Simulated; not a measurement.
Rock-salt SrSe, treated with BLYP (plane waves, PAW).

Settings: plane-wave cutoff 520 eV, 10×10×10 k mesh, Fermi–Dirac smearing 0.01 eV, scalar-relativistic PAW data made under PBE.

Properties against volume:

| V (Å³/atom) | P (GPa) | direct gap at Γ (eV) | smallest gap on the k mesh (eV) |
|---|---|---|---|
| 30.689 | 2.65 | 3.115 | 2.347 |
| 31.342 | 1.66 | 3.015 | 2.386 |
| 31.995 | 0.78 | 2.919 | 2.422 |
| 32.648 | -0.02 | 2.828 | 2.455 |
| 33.301 | -0.73 | 2.741 | 2.485 |
| 33.954 | -1.38 | 2.657 | 2.513 |
| 34.607 | -1.96 | 2.577 | 2.538 |

The fundamental gap (2.45 eV at the equilibrium volume, with added k points) lies elsewhere than Γ–Γ.

Spin–orbit coupling is not included.

The program is an electronic-structure code.
